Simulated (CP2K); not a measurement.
**C4H5 (SMILES [H]/[C]=C/C=C): AM1**

What is the vertical ionisation energy of C4H5 at AM1? 

Program for the calculation: CP2K 2026.2.

2 further runs of the same task are left out: 1 that didn't finish, 1 set aside as unsound or not needed.

## Step 1: Starting point

C4H5 has 9 atoms, charge 0, and is taken as a doublet. As SMILES, `[H]/[C]=C/C=C`. Geometry: relaxed at GFN2-xTB.

Bond lengths: C1–C2 1.299 Å, C2–C3 1.455 Å, C3–C4 1.327 Å, C1–H5 1.064 Å, C2–H6 1.099 Å, C3–H7 1.081 Å, C4–H8 1.076 Å, C4–H9 1.079 Å. Angles: C1–C2–C3 125.1°, C2–C3–C4 123.5°, C1–C2–H6 121.3°, C3–C2–H6 113.6°, C2–C1–H5 139.2°, C2–C3–H7 115.9°, C4–C3–H7 120.7°, C3–C4–H8 121.8°, C3–C4–H9 121.8°, H8–C4–H9 116.3°.

## Step 2: Energy and forces at AM1

The input, mol.inp:

```
&GLOBAL
   PROJECT mol
   RUN_TYPE ENERGY_FORCE
   PRINT_LEVEL MEDIUM
&END GLOBAL
&FORCE_EVAL
   METHOD QUICKSTEP
   &DFT
      CHARGE 0
      MULTIPLICITY 2
      UNRESTRICTED_KOHN_SHAM T
      ! Quickstep
      &QS
         METHOD AM1
         EPS_DEFAULT 1.0E-10
         &SE
            &COULOMB
               CUTOFF [angstrom] 50
               RC_RANGE [angstrom] 0
            &END COULOMB
            &EXCHANGE
               CUTOFF [angstrom] 50
               RC_RANGE [angstrom] 0
            &END EXCHANGE
         &END SE
      &END QS
      ! isolated system
      &POISSON
         PERIODIC NONE
         POISSON_SOLVER ANALYTIC
      &END POISSON
      &SCF
         SCF_GUESS ATOMIC
         EPS_SCF 1.0E-06
         MAX_SCF 80
         ADDED_MOS 4
         &DIAGONALIZATION
            ALGORITHM STANDARD
         &END DIAGONALIZATION
         &MIXING
            METHOD DIRECT_P_MIXING
            ALPHA 0.4
         &END MIXING
      &END SCF
      ! extra output
      &PRINT
         &MOMENTS
            PERIODIC F
            REFERENCE COM
            MAX_MOMENT 1
         &END MOMENTS
         &MO ON
            ENERGIES T
            OCCUPATION_NUMBERS T
            NDIGITS 6
            &EACH
               QS_SCF 0
            &END EACH
            ADD_LAST NUMERIC
         &END MO
         &HIRSHFELD OFF
         &END HIRSHFELD
      &END PRINT
   &END DFT
   ! atoms, cell and kinds
   &SUBSYS
      &CELL
         ABC [angstrom] 17.7 20.1 20.1
         PERIODIC NONE
      &END CELL
      &COORD
         C      9.211525    11.214250     8.603165
         C      8.792165    10.754070     9.743785
         C      9.072225     9.424410    10.263005
         C      8.624325     8.986050    11.432905
         H      9.151055    12.103660     8.022265
         H      8.175855    11.368140    10.414965
         H      9.680785     8.790980     9.633055
         H      8.847105     7.996340    11.791225
         H      8.019215     9.603580    12.077735
      &END COORD
   &END SUBSYS
   &PRINT
      &FORCES ON
      &END FORCES
   &END PRINT
&END FORCE_EVAL
```

On the command line:

```sh
$ OMP_NUM_THREADS=1 cp2k.psmp mol.inp > mol.out
```

The log of the run:

```text
CP2K| version string:                                       CP2K version 2026.2
 CP2K| Input file name                                                   mol.inp

 GLOBAL| Basis set file name                                           BASIS_SET
 GLOBAL| Potential file name                                           POTENTIAL
 GLOBAL| Coordinate file name                                      __STD_INPUT__
 GLOBAL| Method name                                                        CP2K
 GLOBAL| Project name                                                        mol
 GLOBAL| Run type                                                   ENERGY_FORCE
 GLOBAL| FFT library                                                       FFTW3
 GLOBAL| Diagonalization library                                       ScaLAPACK
 GLOBAL| Global print level                                               MEDIUM
 GLOBAL| Total number of message passing processes                             1
 GLOBAL| Number of threads for this process                                    1
 GLOBAL| CPU model name                                                  UNKNOWN

 CELL| Volume [angstrom^3]:                                          7150.977000
 CELL| Vector a [angstrom]:      17.700     0.000     0.000   |a| =    17.700000
 CELL| Vector b [angstrom]:       0.000    20.100     0.000   |b| =    20.100000
 CELL| Vector c [angstrom]:       0.000     0.000    20.100   |c| =    20.100000
 CELL| Angle (b,c), alpha [degree]:                                    90.000000
 CELL| Angle (a,c), beta  [degree]:                                    90.000000
 CELL| Angle (a,b), gamma [degree]:                                    90.000000
 CELL| Numerically orthorhombic:                                             YES
 CELL| Periodicity                                                          NONE

 GENERATE|  Preliminary Number of Bonds generated:                             0
 GENERATE|  Achieved consistency in connectivity generation.

                                   2008 - 2015

 SEMIEMPIRICAL|                             Coulomb Integral cutoff/taper values
 SEMIEMPIRICAL| Cutoff [a.u.]                                             94.486
 SEMIEMPIRICAL| Taper  [a.u.]                                             94.486
 SEMIEMPIRICAL| Range  [a.u.]                                              0.000

 SEMIEMPIRICAL|                            Exchange Integral cutoff/taper values
 SEMIEMPIRICAL| Cutoff [a.u.]                                             94.486
 SEMIEMPIRICAL| Taper  [a.u.]                                             94.486
 SEMIEMPIRICAL| Range  [a.u.]                                              0.000

 ATOMIC KIND INFORMATION

  1. Atomic kind: C                                     Number of atoms:       4

     Orbital Basis Set                                             Carbon_STO-6G

       Number of orbital shell sets:                                           2
       Number of orbital shells:                                               2
       Number of primitive Cartesian functions:                               12
       Number of Cartesian basis functions:                                    4
       Number of spherical basis functions:                                    4
       Norm type:                                                              2

     AE Potential information for                                         Carbon
       Gaussian exponent of the core charge distribution:               3.373250
       Electronic configuration (s p d ...):                       2   2   0   0

  2. Atomic kind: H                                     Number of atoms:       5

     Orbital Basis Set                                           Hydrogen_STO-6G

       Number of orbital shell sets:                                           1
       Number of orbital shells:                                               1
       Number of primitive Cartesian functions:                                6
       Number of Cartesian basis functions:                                    1
       Number of spherical basis functions:                                    1
       Norm type:                                                              2

     AE Potential information for                                       Hydrogen
       Gaussian exponent of the core charge distribution:              12.500000
       Electronic configuration (s p d ...):                       1   0   0   0

 MOLECULE KIND INFORMATION

 All atoms are their own molecule, skipping detailed information

 TOTAL NUMBERS AND MAXIMUM NUMBERS

  Total number of            - Atomic kinds:                                   2
                             - Atoms:                                          9
                             - Shell sets:                                    13
                             - Shells:                                        13
                             - Primitive Cartesian functions:                 78
                             - Cartesian basis functions:                     21
                             - Spherical basis functions:                     21

  Maximum angular momentum of the orbital basis functions:                     1

 MODULE QUICKSTEP: ATOMIC COORDINATES IN ANGSTROM

   Atom Kind Element         X             Y             Z       Z(eff)     Mass
      1    1 C     6      9.211525     11.214250      8.603165   4.0000  12.0107
      2    1 C     6      8.792165     10.754070      9.743785   4.0000  12.0107
      3    1 C     6      9.072225      9.424410     10.263005   4.0000  12.0107
      4    1 C     6      8.624325      8.986050     11.432905   4.0000  12.0107
      5    2 H     1      9.151055     12.103660      8.022265   1.0000   1.0079
      6    2 H     1      8.175855     11.368140     10.414965   1.0000   1.0079
      7    2 H     1      9.680785      8.790980      9.633055   1.0000   1.0079
      8    2 H     1      8.847105      7.996340     11.791225   1.0000   1.0079
      9    2 H     1      8.019215      9.603580     12.077735   1.0000   1.0079

 SCF PARAMETERS         Density guess:                                    ATOMIC
                        --------------------------------------------------------
                        max_scf:                                              80
                        max_scf_history:                                       0
                        max_diis:                                              4
                        --------------------------------------------------------
                        eps_scf:                                        1.00E-06
                        eps_scf_history:                                0.00E+00
                        eps_diis:                                       1.00E-01
                        eps_eigval:                                     1.00E-05
                        --------------------------------------------------------
                        level_shift [a.u.]:                             0.000000
                        added MOs                                         4    4
                        --------------------------------------------------------
                        Mixing method:                           DIRECT_P_MIXING
                        --------------------------------------------------------
                        No outer SCF

 PW_GRID| Information for grid number                                          1
 PW_GRID| Cutoff [a.u.]                                                      1.0
 PW_GRID| spherical cutoff:                                                   NO
 PW_GRID|   Bounds   1             -7       7                Points:          15
 PW_GRID|   Bounds   2             -9       8                Points:          18
 PW_GRID|   Bounds   3             -9       8                Points:          18
 PW_GRID| Volume element (a.u.^3)   9.929         Volume (a.u.^3)     48257.1854
 PW_GRID| Grid span                                                    FULLSPACE

 POISSON| Solver                                                        ANALYTIC
 POISSON| Periodicity                                                       NONE

 Extrapolation method: initial_guess

 Spin 1

 Number of electrons:                                                         11
 Number of occupied orbitals:                                                 11
 Number of molecular orbitals:                                                15

 Spin 2

 Number of electrons:                                                         10
 Number of occupied orbitals:                                                 10
 Number of molecular orbitals:                                                14

 Number of orbital functions:                                                 21
 Number of independent orbital functions:                                     21

 SCF WAVEFUNCTION OPTIMIZATION

  Step     Update method      Time    Convergence         Total energy    Change
  ------------------------------------------------------------------------------
     1 P_Mix/Diag. 0.40E+00    0.0     0.36600547       -14.6448020481 -1.46E+01
     2 P_Mix/Diag. 0.40E+00    0.0     0.22342153       -16.7734408023 -2.13E+00
     3 P_Mix/Diag. 0.40E+00    0.0     0.13565201       -18.3698661891 -1.60E+00
     4 P_Mix/Diag. 0.40E+00    0.0     0.08230310       -19.4450001914 -1.08E+00
     5 DIIS/Diag.  0.47E-02    0.0     0.06140878       -20.1332749148 -6.88E-01
     6 DIIS/Diag.  0.37E-02    0.0     0.02029428       -21.2314296118 -1.10E+00
     7 DIIS/Diag.  0.50E-02    0.0     0.00942742       -21.2307265500  7.03E-04
     8 DIIS/Diag.  0.51E-02    0.0     0.04750016       -21.2307572320 -3.07E-05
     9 DIIS/Diag.  0.13E-01    0.0     0.12103756       -21.2253358854  5.42E-03
    10 P_Mix/Diag. 0.40E+00    0.0     0.00440658       -21.2330908386 -7.75E-03
    11 DIIS/Diag.  0.68E-03    0.0     0.00619868       -21.2331286082 -3.78E-05
    12 DIIS/Diag.  0.16E-02    0.0     0.00454111       -21.2333176173 -1.89E-04
    13 DIIS/Diag.  0.17E-02    0.0     0.00101573       -21.2331986552  1.19E-04
    14 DIIS/Diag.  0.17E-02    0.0     0.00015804       -21.2332264007 -2.77E-05
    15 DIIS/Diag.  0.17E-02    0.0     0.08969652       -21.2332226445  3.76E-06
    16 DIIS/Diag.  0.89E-03    0.0     0.02444352       -21.2342042542 -9.82E-04
    17 DIIS/Diag.  0.36E-03    0.0     0.01242776       -21.2342570911 -5.28E-05
    18 DIIS/Diag.  0.99E-04    0.0     0.00270065       -21.2342870294 -2.99E-05
    19 DIIS/Diag.  0.83E-04    0.0     0.00179019       -21.2342863878  6.42E-07
    20 DIIS/Diag.  0.31E-04    0.0     0.00020001       -21.2342874504 -1.06E-06
    21 DIIS/Diag.  0.22E-04    0.0     0.00016642       -21.2342875052 -5.48E-08
    22 DIIS/Diag.  0.13E-04    0.0     0.00015659       -21.2342875429 -3.77E-08
    23 DIIS/Diag.  0.58E-05    0.0     0.00016325       -21.2342875570 -1.41E-08
    24 DIIS/Diag.  0.37E-05    0.0     0.00001229       -21.2342875605 -3.43E-09
    25 DIIS/Diag.  0.29E-05    0.0     0.00003733       -21.2342875607 -2.04E-10
    26 DIIS/Diag.  0.74E-06    0.0     0.00001043       -21.2342875614 -7.84E-10
    27 DIIS/Diag.  0.42E-06    0.0     0.00000927       -21.2342875615 -8.04E-11
    28 DIIS/Diag.  0.30E-06    0.0     0.00000382       -21.2342875616 -2.33E-11
    29 DIIS/Diag.  0.12E-06    0.0     0.00000087       -21.2342875616 -2.17E-12

  *** SCF run converged in    29 steps ***

  Core-core repulsion energy [eV]:                           1181.50506293546778
  Core Hamiltonian energy [eV]:                              -883.25030630051185
  Two-electron integral energy [eV]:                        -1752.13821278578553
  Electronic energy [eV]:                                   -1759.31941269340473

  Total energy [eV]:                                         -577.81434975793684

  Atomic reference energy [eV]:                               581.18405764571514
  Heat of formation [kcal/mol]:                                77.70731608237456

 MO| ALPHA EIGENVALUES AND OCCUPATION NUMBERS
 MO|
 MO|  Index      Eigenvalue [a.u.]        Eigenvalue [eV]             Occupation
 MO|      1              -1.329367             -36.173915               1.000000
 MO|      2              -1.147390             -31.222073               1.000000
 MO|      3              -0.851364             -23.166788               1.000000
 MO|      4              -0.734070             -19.975054               1.000000
 MO|      5              -0.600179             -16.331709               1.000000
 MO|      6              -0.558586             -15.199906               1.000000
 MO|      7              -0.506018             -13.769450               1.000000
 MO|      8              -0.454174             -12.358690               1.000000
 MO|      9              -0.453748             -12.347117               1.000000
 MO|     10              -0.370139             -10.072002               1.000000
 MO|     11              -0.361574              -9.838940               1.000000
 MO|     12               0.019633               0.534251               0.000000
 MO|     13               0.086161               2.344552               0.000000
 MO|     14               0.131033               3.565596               0.000000
 MO|     15               0.151973               4.135402               0.000000
 MO| Sum:                                                              11.000000
 MO| E(Fermi):           -0.361574 a.u.         -9.838940 eV
 MO| Band gap:            0.381208 a.u.         10.373191 eV

 MO| BETA EIGENVALUES AND OCCUPATION NUMBERS
 MO|
 MO|  Index      Eigenvalue [a.u.]        Eigenvalue [eV]             Occupation
 MO|      1              -1.324120             -36.031149               1.000000
 MO|      2              -1.131163             -30.780524               1.000000
 MO|      3              -0.832645             -22.657411               1.000000
 MO|      4              -0.716545             -19.498185               1.000000
 MO|      5              -0.593004             -16.136469               1.000000
 MO|      6              -0.546077             -14.859520               1.000000
 MO|      7              -0.500785             -13.627048               1.000000
 MO|      8              -0.452260             -12.306608               1.000000
 MO|      9              -0.448656             -12.208559               1.000000
 MO|     10              -0.353645              -9.623174               1.000000
 MO|     11               0.028696               0.780856               0.000000
 MO|     12               0.032709               0.890049               0.000000
 MO|     13               0.091284               2.483958               0.000000
 MO|     14               0.140794               3.831211               0.000000
 MO| Sum:                                                              10.000000
 MO| E(Fermi):           -0.353645 a.u.         -9.623174 eV
 MO| Band gap:            0.382341 a.u.         10.404030 eV

 POPULATION ANALYSIS

 # Atom  Element  Kind  Atomic population (alpha,beta)   Net charge  Spin moment
      1     C        1           2.803960     1.371536    -0.175496     1.432424
      2     C        1           1.821737     2.327880    -0.149617    -0.506143
      3     C        1           2.241890     1.874547    -0.116437     0.367343
      4     C        1           1.908590     2.302348    -0.210938    -0.393758
      5     H        2           0.401251     0.429979     0.168770    -0.028727
      6     H        2           0.485265     0.380445     0.134290     0.104819
      7     H        2           0.427771     0.446582     0.125647    -0.018811
      8     H        2           0.453422     0.431322     0.115256     0.022099
      9     H        2           0.456114     0.435361     0.108525     0.020753
 # Total charge and spin        11.000000    10.000000     0.000000

 SE_DIPOLE| Dipole type                                             non-periodic
 SE_DIPOLE| Moment [a.u.]           0.17132880      -0.21185404      -0.15764701
 SE_DIPOLE| Moment [Debye]          0.43547433      -0.53847921      -0.40069869
 SE_DIPOLE| Derivative [a.u.]       0.00000000       0.00000000       0.00000000

 ENERGY| Total FORCE_EVAL ( QS ) energy [hartree]            -21.234287561553408

 FORCES| Atomic forces [hartree/bohr]
 FORCES|   Atom     x               y               z               |f|
 FORCES|      1 -1.66595953E-04  1.83736335E-02 -1.40465281E-02   2.31284049E-02
 FORCES|      2 -1.64547492E-03 -2.86618260E-02  2.58651930E-02   3.86421540E-02
 FORCES|      3  1.17189808E-03  1.93969536E-02 -1.74559480E-02   2.61213567E-02
 FORCES|      4 -3.82854486E-03  1.01451341E-03  6.72421462E-03   7.80397690E-03
 FORCES|      5  5.72082221E-03 -5.15671505E-04 -1.03188525E-02   1.18098451E-02
 FORCES|      6 -4.78051531E-03  7.47425111E-03  2.92727392E-03   9.34273455E-03
 FORCES|      7  9.41576560E-03 -9.32753283E-03 -1.03339936E-02   1.68062766E-02
 FORCES|      8  2.73401360E-03 -1.45748218E-02  6.24106939E-03   1.60888536E-02
 FORCES|      9 -8.62136844E-03  6.82050052E-03  1.03975712E-02   1.51313155E-02
 FORCES| Sum    -7.28583860E-17 -3.88578059E-16 -2.63677968E-16
 FORCES| Total atomic force                                       4.75212924E-16

 MEMORY| Estimated peak process memory [MiB]                                 138

 -------------------------------------------------------------------------------
 ----                             MULTIGRID INFO                            ----
 -------------------------------------------------------------------------------
 total grid count     :           342              cutoff [a.u.]            1.00

 -------------------------------------------------------------------------------
 -                                                                             -
 -                                T I M I N G                                  -
 -                                                                             -
 -------------------------------------------------------------------------------
 SUBROUTINE                       CALLS  ASD         SELF TIME        TOTAL TIME
                                MAXIMUM       AVERAGE  MAXIMUM  AVERAGE  MAXIMUM
 CP2K                                 1  1.0    0.004    0.004    0.113    0.113
 qs_forces                            1  2.0    0.000    0.000    0.103    0.103
 qs_energies                          1  3.0    0.000    0.000    0.100    0.100
 scf_env_do_scf                       1  4.0    0.000    0.000    0.098    0.098
 scf_env_do_scf_inner_loop           29  5.0    0.002    0.002    0.098    0.098
 qs_scf_new_mos                      29  6.0    0.001    0.001    0.071    0.071
 calculate_dm_sparse                 58  7.0    0.000    0.000    0.045    0.045
 cp_dbcsr_plus_fm_fm_t               58  8.0    0.001    0.001    0.045    0.045
 dbcsr_multiply_generic              58  9.0    0.002    0.002    0.033    0.033
 rebuild_ks_matrix                   30  6.9    0.000    0.000    0.021    0.021
 build_se_fock_matrix                30  7.9    0.001    0.001    0.021    0.021
 qs_ks_update_qs_env                 29  6.0    0.000    0.000    0.021    0.021
 make_m2s                           116 10.0    0.001    0.001    0.017    0.017
 build_fock_matrix_coulomb           30  8.9    0.004    0.004    0.016    0.016
 dbcsr_finalize                    1037 11.1    0.003    0.003    0.011    0.011
 -------------------------------------------------------------------------------

 -------------------------------------------------------------------------------
```

Run time: 0.51 s. Hardware: 1 thread of Arm Neoverse N1, shared host; peak memory 0.14 GiB.

[end of part 1 of 2]
